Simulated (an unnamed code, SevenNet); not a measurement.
## 1T (CdI2-type) SnS2: volume per atom by level of theory

No measured value is used here.

```
level (code)            value (Å³/atom)
----------------------  ---------------
SevenNet-l3i5                     26.54
LDA (unnamed code)                      21.71
PBE (unnamed code)                      27.64
PBEsol (unnamed code)                   23.36
RPBE (unnamed code)                     31.61
PBE-D3(BJ) (unnamed code)               22.57
PBEsol-D3(BJ) (unnamed code)            21.15
PBE0-D4 (unnamed code)                  22.10
```

SevenNet-l3i5: the cell is the same 1T structure with widely spaced layers, much as under PBE, on whose data (without a dispersion term) the potential was trained. LDA: LDA has no dispersion term either, though it tends to give short spacings of layers, chains or molecules. PBE, RPBE: for a layered or molecular solid the relaxed cell lies over 5 % above the published volume, where the minimum can be shallow. PBE, PBEsol, RPBE: the cell comes from a level without a dispersion term, which matters for the spacing of layers, chains or molecules. Cutoffs and k meshes differ between the levels. The unnamed code's density-functional and Hartree–Fock values are scalar-relativistic unless marked +SOC, with PAW data made under PBE.

Machine-learned potentials (SevenNet-l3i5) are trained on DFT data: a solid inside that data is no test of them.

The unnamed code is an electronic-structure program.
